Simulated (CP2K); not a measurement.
# CH6PSi− (SMILES [SiH3]C[PH-]): a first try and a second

Wanted: the energy of CH6PSi−, AM1.

Program for the calculation: CP2K 2026.2.

2 further runs of the same task are left out: 2 set aside as unsound or not needed.

### Step 1. The molecule

The species is CH6PSi− (9 atoms), meant as a singlet with charge -1. As SMILES, `[SiH3]C[PH-]`. The shape is that of a GFN2-xTB optimisation. This is one conformer, not always the lowest.

Bond lengths: Si1–C2 1.880 Å, C2–P3 1.870 Å, Si1–H4 1.465 Å, Si1–H5 1.491 Å, Si1–H6 1.469 Å, C2–H7 1.094 Å, C2–H8 1.093 Å, P3–H9 1.367 Å. Some angles: Si1–C2–P3 109.2°, Si1–C2–H7 111.0°, Si1–C2–H8 112.9°, P3–C2–H7 106.0°, P3–C2–H8 110.1°, C2–Si1–H4 112.7°, C2–Si1–H5 111.1°, C2–Si1–H6 112.8°, C2–P3–H9 93.7°, H7–C2–H8 107.5°.

### Step 2. The input as first written

molecule.pdb reads:

```
HETATM    1 Si   MOL A   1      -0.854   0.243  -0.616  1.00  0.00          SI
HETATM    2 C    MOL A   1       0.898  -0.138  -0.049  1.00  0.00           C
HETATM    3 P    MOL A   1       0.829  -1.137   1.530  1.00  0.00           P
HETATM    4 H    MOL A   1      -1.625  -0.964  -0.923  1.00  0.00           H
HETATM    5 H    MOL A   1      -0.849   1.052  -1.868  1.00  0.00           H
HETATM    6 H    MOL A   1      -1.598   1.064   0.349  1.00  0.00           H
HETATM    7 H    MOL A   1       1.418  -0.765  -0.779  1.00  0.00           H
HETATM    8 H    MOL A   1       1.502   0.761   0.101  1.00  0.00           H
HETATM    9 H    MOL A   1       0.278  -0.117   2.255  1.00  0.00           H
END
```

job.inp reads:

```
&GLOBAL
  PROJECT job
  RUN_TYPE SINGLE_POINT
  PRINT_LEVEL MEDIUM
&END GLOBAL

&FORCE_EVAL
  METHOD QUICKSTEP
  &DFT
    CHARGE -1
    MULTIPLICITY 1
    &QS
      METHOD AM1
      EPS_DEFAULT 1.0E-10
      &SE
        &COULOMB
          CUTOFF [angstrom] 50
          RC_RANGE [angstrom] 0
        &END COULOMB
        &EXCHANGE
          CUTOFF [angstrom] 50
          RC_RANGE [angstrom] 0
        &END EXCHANGE
      &END SE
    &END QS
    &POISSON
      PERIODIC NONE
      POISSON_SOLVER ANALYTIC
    &END POISSON
    &SCF
      SCF_GUESS ATOMIC
      EPS_SCF 1.0E-07
      MAX_SCF 80
      ADDED_MOS 2
      &DIAGONALIZATION
        ALGORITHM STANDARD
      &END DIAGONALIZATION
      &MIXING
        METHOD DIRECT_P_MIXING
        ALPHA 0.4
      &END MIXING
    &END SCF
    &PRINT
      &MOMENTS
        PERIODIC F
        REFERENCE COM
        MAX_MOMENT 1
      &END MOMENTS
      &MO ON
        ENERGIES T
        OCCUPATION_NUMBERS T
        NDIGITS 6
        &EACH
          QS_SCF 0
        &END EACH
        ADD_LAST NUMERIC
      &END MO
      &HIRSHFELD OFF
      &END HIRSHFELD
    &END PRINT
  &END DFT
  &SUBSYS
    # box in angstrom
    &CELL
      ABC [angstrom] 13.1 12.2 14.1
      PERIODIC NONE
    &END CELL
    &TOPOLOGY
      COORD_FILE_NAME molecule.pdb
      COORD_FILE_FORMAT PDB
      CONN_FILE_FORMAT OFF
      &CENTER_COORDINATES
      &END CENTER_COORDINATES
    &END TOPOLOGY
  &END SUBSYS
&END FORCE_EVAL
```

Run with:

```console
OMP_NUM_THREADS=1 cp2k.psmp -i job.inp > job.out 2>&1
```

What it wrote:

```text
*******************************************************************************
 *   ___                                                                       *
 *  /   \                                                                      *
 * [ABORT]                                                                     *
 *  \___/               invalid value for enumeration:SINGLE_POINT             *
 *    |                                                                        *
 *  O/|                                                                        *
 * /| |                                                                        *
 * / \                                     input/input_enumeration_types.F:215 *
 *******************************************************************************

 ===== Routine Calling Stack =====

            4 val_create_parsing
            3 section_vals_parse
            2 section_vals_parse
            1 read_input

Program received signal SIGABRT: Process abort signal.

Backtrace for this error:
#0  0x5383824df957 in ???
#1  0x5383a2d94cac in __pthread_kill_implementation
#2  0x5383a2d3bfb7 in raise
#3  0x5383a2d25d37 in abort
#4  0x538382bb2d83 in ???
#5  0x538382bb4297 in ???
#6  0x538382bb4497 in ???
#7  0x538382d1226f in ???
#8  0x538382d2183b in ???
#9  0x538382d2367b in ???
#10  0x538382d238f7 in ???
#11  0x5383825f9807 in ???
#12  0x538382e64e8b in ???
#13  0x538382e69d0b in ???
#14  0x538382580db3 in ???
#15  0x53838257ef13 in ???
#16  0x5383a2d26573 in __libc_start_call_main
#17  0x5383a2d26657 in __libc_start_main_impl
#18  0x53838257f06f in ???
#19  0xffffffffffffffff in ???
```

Wall time 0.32 s (1 thread of Arm Neoverse N1, shared host); peak memory 0.13 GiB.

### Step 3. Reading the log

The input was rejected.

The telling line is `\___/               invalid value for enumeration:SINGLE_POINT`. What is wrong: unknown run type.

### Step 4. Try two

molecule.pdb is that of step 2.

qs.inp reads:

```
&GLOBAL
 PROJECT qs
 RUN_TYPE ENERGY
 PRINT_LEVEL MEDIUM
&END GLOBAL

&FORCE_EVAL
 METHOD QUICKSTEP
 &DFT
  CHARGE -1
  # Quickstep
  &QS
   METHOD AM1
   EPS_DEFAULT 1.0E-10
   &SE
    &COULOMB
     CUTOFF [angstrom] 50
     RC_RANGE [angstrom] 0
    &END COULOMB
    &EXCHANGE
     CUTOFF [angstrom] 50
     RC_RANGE [angstrom] 0
    &END EXCHANGE
   &END SE
  &END QS
  &POISSON
   PERIODIC NONE
   POISSON_SOLVER ANALYTIC
  &END POISSON
  &SCF
   SCF_GUESS ATOMIC
   EPS_SCF 1.0E-07
   MAX_SCF 80
   ADDED_MOS 2
   &DIAGONALIZATION
    ALGORITHM STANDARD
   &END DIAGONALIZATION
   &MIXING
    METHOD DIRECT_P_MIXING
    ALPHA 0.4
   &END MIXING
  &END SCF
  &PRINT
   &MOMENTS
    PERIODIC F
    REFERENCE COM
    MAX_MOMENT 1
   &END MOMENTS
   &MO ON
    ENERGIES T
    OCCUPATION_NUMBERS T
    NDIGITS 6
    &EACH
     QS_SCF 0
    &END EACH
    ADD_LAST NUMERIC
   &END MO
   &HIRSHFELD OFF
   &END HIRSHFELD
  &END PRINT
 &END DFT
 &SUBSYS
  # box in angstrom
  &CELL
   ABC 13.1 12.2 14.1
   PERIODIC NONE
  &END CELL
  &TOPOLOGY
   COORD_FILE_NAME molecule.pdb
   COORD_FILE_FORMAT PDB
   CONN_FILE_FORMAT OFF
   &CENTER_COORDINATES
   &END CENTER_COORDINATES
  &END TOPOLOGY
 &END SUBSYS
&END FORCE_EVAL
```

Run with:

```console
OMP_NUM_THREADS=1 cp2k.psmp -i qs.inp > qs.out 2>&1
```

What it wrote:

```text
CP2K| version string:                                       CP2K version 2026.2
[...]
 GLOBAL| Method name                                                        CP2K
[...]
 GLOBAL| Run type                                                         ENERGY
[...]
                             - Atoms:                                          9
[...]
                             - Spherical basis functions:                     18
[...]
 Number of electrons:                                                         20
[...]
     1 P_Mix/Diag. 0.40E+00    0.0     0.72979621       -11.4918424753 -1.15E+01
[...]
    22 DIIS/Diag.  0.40E-07    0.0     0.00000008       -15.5162031747 -2.84E-14
  *** SCF run converged in    22 steps ***
  Core-core repulsion energy [eV]:                            852.35358231676867
  Core Hamiltonian energy [eV]:                              -637.29454351394168
  Two-electron integral energy [eV]:                        -1274.55279876910231
  Electronic energy [eV]:                                   -1274.57094289849283
  Total energy [eV]:                                         -422.21736058172411
  Atomic reference energy [eV]:                               421.57682295061534
  Heat of formation [kcal/mol]:                               -14.77114985063101
[...]
 SE_DIPOLE| Moment [Debye]          2.88496654      -4.43895880       4.45607713
 SE_DIPOLE| Derivative [a.u.]       0.00000000       0.00000000       0.00000000
 ENERGY| Total FORCE_EVAL ( QS ) energy [hartree]            -15.516203174650204
[...]
```

Run time: 0.4 s. Hardware: 1 thread of Arm Neoverse N1, shared host; peak memory 0.13 GiB.

### Step 5. Summary of results

At AM1:

```
         quantity           value
     total energy    -15.51620 Eh
      HOMO energy        -2.18 eV
      LUMO energy         5.34 eV
    HOMO–LUMO gap         7.53 eV
heat of formation  -14.8 kcal/mol
```
